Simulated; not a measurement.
For solid iodine, PBE+SOC (PAW) gives:

- volume per atom: 51.34 Å³/atom
- band gap at the measured cell: 0.86 eV

Problem. What does HSE06 (PAW) give for the same quantities?

Solution. 
- equilibrium volume per atom: 49.23 Å³/atom (shrinks by 4.1 %)
- band gap at the measured cell: 1.91 eV (increases by 1.05 eV)

Changes are worked out from the printed values.

Unless a cell is named, each level is at its own relaxed cell (PBE+SOC 51.34, HSE06 49.23 Å³/atom).

Spin–orbit coupling is included only where a level's name says +SOC; with heavier elements it mostly lowers gaps and can invert bands. Density-functional gaps are differences of (generalised) Kohn–Sham levels.

Caveats: for a layered or molecular solid the relaxed cell lies over 5 % above the published volume, where the minimum can be shallow (PBE+SOC, HSE06); the cell comes from a level without a dispersion term, which matters for the spacing of layers, chains or molecules (PBE+SOC, HSE06). The program's density-functional and Hartree–Fock values are scalar-relativistic unless marked +SOC, with PAW data made under PBE.
